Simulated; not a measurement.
Born–Oppenheimer molecular dynamics of C₂H₇N (10 atoms, charge 0, multiplicity 1). It starts at the highest image of a converged band. Of that band: Neighbouring images differ by up to 2.3 eV, so the band resolves the path poorly. A vibrational analysis at the climbing image gives one clearly imaginary mode, 1022i cm⁻¹: a first-order saddle point.

Computed with RKS r2SCANh-D4/def2-SVP.

```json
{"ensemble": "NVE (velocity Verlet)", "time step": "0.5 fs", "steps asked": "200", "starting velocities drawn for": "300 K", "seed": "4203"}
```

Frames 5 fs apart, positions in Å, forces in eV/Å.

Velocities at 25.0 fs (Å/ps):

```
N -9.58 -0.71 0.64
C 5.70 3.29 0.78
H 6.21 -1.40 -7.24
H -3.74 -7.85 -10.96
C 7.24 -6.16 2.52
H 24.22 33.72 -9.78
H 10.36 15.20 0.74
H -31.10 6.61 -15.39
H -19.75 -2.29 -8.00
H -7.28 0.16 2.36
```

```xyz
10
Properties=species:S:1:pos:R:3:forces:R:3 time_fs=25.0 energy_less_start_eV=-0.063 T=363
N -1.270 0.015 -0.057 -2.33 -0.59 -0.92
C 0.370 -0.528 0.156 1.19 -1.41 0.91
H 0.392 -1.321 -0.574 -0.13 -0.52 -0.55
H 0.293 -0.972 1.167 -0.07 0.32 -0.11
C 1.122 0.590 -0.100 1.56 0.50 -0.66
H 1.625 1.139 0.665 0.12 0.48 0.99
H 1.680 0.639 -1.032 -0.10 -0.04 -0.42
H -0.805 0.862 -0.356 -0.19 1.16 -0.07
H -1.910 -0.307 -0.814 0.26 -0.13 0.44
H -1.809 0.144 0.791 -0.30 0.24 0.39
10
Properties=species:S:1:pos:R:3:forces:R:3 time_fs=30.0 energy_less_start_eV=-0.402 T=691
N -1.338 0.012 -0.064 -1.75 1.76 -0.03
C 0.413 -0.529 0.162 1.99 -1.18 -0.72
H 0.404 -1.326 -0.623 -0.14 0.54 0.41
H 0.266 -0.980 1.140 -0.03 0.21 0.43
C 1.182 0.572 -0.088 2.25 1.10 0.28
H 1.676 1.272 0.648 -1.00 -0.90 -0.19
H 1.692 0.696 -1.058 -0.48 -0.22 -0.02
H -1.004 0.944 -0.406 -0.41 -0.81 0.52
H -1.972 -0.331 -0.780 -0.51 -0.44 -0.18
H -1.867 0.167 0.814 0.08 -0.05 -0.50
10
Properties=species:S:1:pos:R:3:forces:R:3 time_fs=35.0 energy_less_start_eV=-0.995 T=1264
N -1.440 0.028 -0.075 -2.45 -0.61 -0.56
C 0.494 -0.548 0.161 2.44 1.34 0.76
H 0.384 -1.266 -0.631 -0.06 -0.50 -0.39
H 0.240 -0.928 1.171 0.28 0.30 -0.44
C 1.279 0.566 -0.076 -0.66 -2.25 -0.47
H 1.554 1.285 0.661 0.20 0.58 0.75
H 1.613 0.715 -1.105 0.07 0.24 0.02
H -1.265 0.960 -0.392 0.35 0.71 -0.66
H -2.103 -0.425 -0.736 0.27 0.42 0.43
H -1.940 0.183 0.787 -0.44 -0.22 0.57
10
Properties=species:S:1:pos:R:3:forces:R:3 time_fs=40.0 energy_less_start_eV=-1.399 T=1654
N -1.580 0.046 -0.091 -1.21 1.16 0.82
C 0.621 -0.551 0.166 0.64 -0.70 -0.79
H 0.365 -1.257 -0.659 0.42 0.36 0.72
H 0.263 -0.821 1.149 0.11 -0.21 0.35
C 1.369 0.531 -0.067 -0.40 1.04 0.44
H 1.448 1.325 0.747 0.35 -0.93 -1.15
H 1.544 0.778 -1.130 0.42 0.22 0.56
H -1.480 1.009 -0.465 -0.13 -0.87 0.15
H -2.232 -0.466 -0.658 -0.51 -0.13 -0.65
H -2.070 0.153 0.813 0.32 0.04 -0.44
10
Properties=species:S:1:pos:R:3:forces:R:3 time_fs=45.0 energy_less_start_eV=-1.515 T=1767
N -1.743 0.071 -0.099 -0.90 -1.31 -0.91
C 0.760 -0.564 0.166 -1.18 -1.48 1.44
H 0.418 -1.225 -0.596 0.04 -0.81 -0.72
H 0.332 -0.748 1.163 0.40 -0.24 -0.19
C 1.451 0.509 -0.056 0.08 1.45 -1.43
H 1.429 1.253 0.685 0.72 1.18 1.39
H 1.575 0.888 -1.063 0.67 -0.15 -0.42
H -1.710 0.970 -0.549 -0.02 0.58 0.08
H -2.409 -0.490 -0.658 0.41 0.35 0.30
H -2.169 0.138 0.809 -0.22 0.43 0.47
10
Properties=species:S:1:pos:R:3:forces:R:3 time_fs=50.0 energy_less_start_eV=-1.766 T=2009
N -1.920 0.085 -0.116 0.19 0.61 0.29
C 0.880 -0.606 0.181 -0.53 -0.16 -0.95
H 0.519 -1.304 -0.609 0.56 0.35 0.54
H 0.473 -0.740 1.173 0.01 -0.47 0.42
C 1.533 0.523 -0.061 -0.41 1.98 0.80
H 1.571 1.298 0.778 0.39 -1.07 -0.95
H 1.751 0.959 -1.050 0.26 -0.60 0.15
H -1.942 0.995 -0.588 0.09 -0.20 0.39
H -2.559 -0.483 -0.641 -0.56 -0.46 -0.10
H -2.289 0.207 0.835 0.00 0.01 -0.58
10
Properties=species:S:1:pos:R:3:forces:R:3 time_fs=55.0 energy_less_start_eV=-1.872 T=2112
N -2.097 0.100 -0.134 -0.09 -0.02 -0.37
C 0.990 -0.646 0.189 0.92 3.03 0.51
H 0.719 -1.361 -0.565 -0.05 -0.38 -0.50
H 0.638 -0.829 1.225 0.21 -0.12 -0.58
C 1.607 0.564 -0.058 -0.93 -3.03 -0.36
H 1.810 1.203 0.763 0.17 0.85 0.96
H 1.988 0.907 -1.027 -0.21 -0.28 -0.03
H -2.161 1.019 -0.572 0.04 -0.21 -0.28
H -2.772 -0.518 -0.604 0.18 0.47 0.33
H -2.432 0.285 0.802 -0.23 -0.29 0.33
10
Properties=species:S:1:pos:R:3:forces:R:3 time_fs=60.0 energy_less_start_eV=-1.819 T=2060
N -2.274 0.117 -0.153 -0.02 -0.04 0.75
C 1.114 -0.639 0.197 0.19 0.04 -0.84
H 0.934 -1.434 -0.569 0.07 0.88 0.30
H 0.836 -0.953 1.198 -0.19 0.15 0.33
C 1.669 0.562 -0.051 1.53 -0.66 1.28
H 2.053 1.186 0.823 -0.96 -0.47 -1.05
H 2.175 0.785 -1.003 -0.62 0.11 -0.03
H -2.369 1.014 -0.616 -0.06 0.07 -0.28
H -2.991 -0.494 -0.525 -0.18 -0.04 -0.35
H -2.608 0.302 0.798 0.23 -0.04 -0.12
10
Properties=species:S:1:pos:R:3:forces:R:3 time_fs=65.0 energy_less_start_eV=-1.731 T=1976
N -2.452 0.133 -0.164 -0.56 0.01 -0.48
C 1.241 -0.629 0.199 -0.72 -1.97 1.42
H 1.149 -1.373 -0.564 -0.35 -0.41 -0.85
H 1.003 -1.031 1.198 -0.17 0.49 -0.16
C 1.756 0.543 -0.029 1.62 0.08 -1.26
H 2.126 1.143 0.753 -0.01 1.30 1.20
H 2.230 0.691 -0.998 -0.38 0.53 -0.35
H -2.587 1.003 -0.707 0.16 -0.35 0.60
H -3.220 -0.457 -0.504 0.25 -0.04 -0.06
H -2.745 0.317 0.796 0.16 0.35 -0.06
10
Properties=species:S:1:pos:R:3:forces:R:3 time_fs=70.0 energy_less_start_eV=-1.883 T=2122
N -2.638 0.145 -0.179 -0.05 -0.60 0.03
C 1.357 -0.654 0.216 0.13 -1.12 -0.99
H 1.293 -1.335 -0.666 -0.34 0.19 0.86
H 1.121 -1.022 1.201 -0.35 -0.21 0.40
C 1.878 0.530 -0.018 1.03 1.38 0.53
H 2.131 1.277 0.801 -0.44 -0.76 -1.10
H 2.194 0.717 -1.054 -0.05 0.54 0.29
H -2.775 0.982 -0.716 0.11 0.76 -0.28
H -3.410 -0.439 -0.498 0.03 -0.17 0.23
H -2.852 0.398 0.783 -0.08 -0.01 0.02
10
Properties=species:S:1:pos:R:3:forces:R:3 time_fs=75.0 energy_less_start_eV=-1.846 T=2086
N -2.825 0.154 -0.197 0.36 1.31 -0.02
C 1.476 -0.697 0.225 0.99 2.32 0.54
H 1.356 -1.307 -0.650 -0.27 -0.84 -0.23
H 1.176 -1.032 1.239 0.17 0.01 -0.66
C 2.015 0.535 -0.005 -1.53 -1.70 -0.86
H 2.072 1.327 0.713 0.31 0.40 0.86
H 2.150 0.854 -1.054 0.31 -0.18 0.34
H -2.933 1.039 -0.735 0.00 -0.97 0.21
H -3.597 -0.452 -0.450 -0.24 0.10 0.07
H -2.969 0.479 0.767 -0.10 -0.46 -0.27
10
Properties=species:S:1:pos:R:3:forces:R:3 time_fs=80.0 energy_less_start_eV=-1.726 T=1971
N -3.007 0.173 -0.214 0.07 -1.33 0.41
C 1.611 -0.705 0.233 0.03 0.48 -1.40
H 1.374 -1.404 -0.609 0.50 0.51 0.55
H 1.254 -1.051 1.192 0.18 0.00 0.60
C 2.127 0.520 0.000 -1.81 0.78 0.64
H 2.066 1.374 0.732 0.55 -1.19 -0.02
H 2.178 0.960 -0.998 0.56 -0.58 -0.38
H -3.100 0.993 -0.767 -0.30 0.82 -0.76
H -3.814 -0.435 -0.379 0.21 0.35 -0.17
H -3.114 0.480 0.739 0.03 0.16 0.52
```

Of the whole run (100 fs, mean temperature of the second half 2060 K): The conserved energy stayed within 0.21 meV per atom of its start (net change 0.12 meV per atom), so the integration is sound. The kinetic energy rose, since the run started high on the potential surface and went downhill. It ends in pieces (C2H4 + H3N), so much of that is their flight and rotation, not heat. A run of 0.1 ps of so small a system gives no equilibrium averages. The orbitals stay closed-shell, which can raise the energy where a bond breaks towards radicals; this wasn't checked here.

The run took 2.6 min on 2 threads of Intel(R) Xeon(R) 6975P-C (Granite Rapids), with other jobs on the host, peak memory 0.17 GiB.
